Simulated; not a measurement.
Input for the program: R-PBE/def2-TZVPPD on CH6Si (SMILES C[SiH3]). Files ending in .json are basis or fitting sets from the Basis Set Exchange.

Input:
```yaml
crystal:
  periodic: [false, false, false]
  atoms:
    - {symbol: C, position_ang: [-0.17651705, 1.26543430, 3.41523874]}
    - {symbol: Si, position_ang: [0.16590871, -0.57482940, 3.53435477]}
    - {symbol: H, position_ang: [-0.29913908, 1.57076940, 2.37528229]}
    - {symbol: H, position_ang: [0.64514584, 1.84223730, 3.84365284]}
    - {symbol: H, position_ang: [-1.08882893, 1.52561583, 3.95509227]}
    - {symbol: H, position_ang: [-0.94981603, -1.35546503, 2.94694741]}
    - {symbol: H, position_ang: [0.32279958, -0.98310844, 4.95217770]}
    - {symbol: H, position_ang: [1.41172018, -0.92529672, 2.81039217]}
basis:
  gaussian:
    orbitals: def2-TZVPPD.json
hamiltonian:
  xc: {name: PBE}
scf: {lower_state_search: off}
```

The log:

```
WARN dft: RAYON_NUM_THREADS=1 ignored (pool sized by the plan → 1); use --threads N
Functional definition: PBE
these checks for a lower state are left out or cut short: stability, starts, cluster_reference, orbital_swaps, neighbouring_geometries, increment
integrals: 0.07 GiB planned
833 factors; their error is unknown
mean field: 0.67 GiB planned
mean field evaluation 1: about -8998.9536 eV, gradient 6.0e1 eV
mean field evaluation 2: about -8986.8641 eV, gradient 8.1e1 eV
mean field evaluation 4: about -9007.2148 eV, gradient 2.6e0 eV
mean field evaluation 8: about -9007.2327 eV, gradient 3.2e-2 eV
mean field evaluation 16: about -9007.2060 eV, gradient 9.5e-6 eV
mean field -9007.20604950 eV, -331.0087170157 hartree, gradient 4.8e-6 eV, S^2 0.000000; 0 other end points of the search recorded, 0 dependent functions left out
reference -9007.20609198 eV, -331.0087185769 hartree; 13, 13 occupied and 174, 174 virtual orbitals, 833 factors
Total energy: -9007.20609198 eV, -331.0087185769 hartree
Checks for a lower state left out: stability, starts, cluster_reference, orbital_swaps, neighbouring_geometries, increment
```

The calculation finished and met its thresholds.

Cost: about 1.7 core-seconds (a rough figure).
